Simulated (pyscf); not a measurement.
# Four-centre exchange: `[O]=[Zr]([Cl])[Cl]` + `[FH]` -> `[O]=[Zr]([F])[Cl]` + `[ClH]`

Gas phase, singlet surface, charge 0. Bonds broken: Zr2–Cl3, F5–H6. Bonds formed: Zr2–F5, Cl3–H6. Optimised with ωB97X-D3(BJ)/def2-SVP in PySCF.

Transition state (Å):

```xyz
6

O     -0.6689     0.5913     1.8801
Zr    -1.4392     0.2317     0.3837
Cl    -0.6013    -2.0171    -0.7118
Cl    -3.7473     0.7993     0.3539
F     -0.2066     0.5645    -1.2427
H     -0.1594    -0.7852    -1.2947
```

One imaginary mode, 366i cm⁻¹; descent along it reached the two sides named, in the forms told below.

```
bond     change  reactant side (Å)  saddle  product side
-------  ------  -----------------  ------  ------------
Zr2–Cl3  breaks              2.450     2.6           2.7
F5–H6    breaks              0.962   1.352         2.127
Zr2–F5    forms              2.286   2.068         1.964
Cl3–H6    forms              2.143   1.433         1.302
```

Electronic energies relative to the separated reactants (eV):

| level | barrier | reaction energy | reverse barrier |
|---|---|---|---|
| ωB97X-D3(BJ)/def2-TZVP | -0.71 | +0.07 | -0.78 |
| PBE/def2-TZVP | -0.83 | -0.13 | -0.70 |
| r²SCAN/def2-TZVP | -0.85 | -0.10 | -0.76 |
| B3LYP-D3(BJ)/def2-TZVP | -0.74 | -0.07 | -0.66 |
| PBE0-D3(BJ)/def2-TZVP | -0.73 | -0.01 | -0.72 |
| M06-2X/def2-TZVP | -0.66 | +0.05 | -0.71 |
| ωB97M-D3(BJ)/def2-TZVP | -0.67 | -0.09 | -0.58 |
| HF/def2-TZVP | -0.12 | +0.02 | -0.14 |

With ωB97M-D3(BJ)/def2-TZVP energies and thermal terms (ideal gas, 1 atm, RRHO with modes under 100 cm⁻¹ raised to 100, one conformer, R ln 2 for chiral ones without a mode under 150 cm⁻¹), in eV:

```
T (K)    ΔH‡    ΔG‡     ΔH     ΔG
-----  -----  -----  -----  -----
298    -0.75  -0.29  -0.14  -0.15
600    -0.76   0.18  -0.15  -0.15
900    -0.75   0.65  -0.15  -0.16
1200   -0.73   1.11  -0.14  -0.16
```

On the reactant side the descent ends in an adduct with a F–Zr contact, 0.97 eV under the separated species and 0.26 eV under the saddle at ωB97X-D3(BJ)/def2-TZVP. On the product side the descent ends in an adduct with a Cl–Zr contact, 0.89 eV under the separated species and 0.10 eV under the saddle at ωB97X-D3(BJ)/def2-TZVP. At ωB97X-D3(BJ), PBE, r²SCAN, B3LYP-D3(BJ), PBE0-D3(BJ), M06-2X, ωB97M-D3(BJ), HF the saddle lies under the separated reactants, which points to a path from their complex (located at ωB97X-D3(BJ) alone). At ωB97X-D3(BJ), PBE, r²SCAN, B3LYP-D3(BJ), PBE0-D3(BJ), M06-2X, ωB97M-D3(BJ), HF the saddle lies under the separated products, which points to a path from their complex (located at ωB97X-D3(BJ) alone). What is counted as formed (F–Zr) is already present as a longer contact in the reactant adduct; forming that adduct is a step of its own. What is counted as broken (Cl–Zr) persists as a longer contact in the product adduct; parting that adduct is a step of its own. This is the saddle that the search found; another between the same sides may lie lower. Elements past Kr carry the def2 core potentials, without spin-orbit coupling.
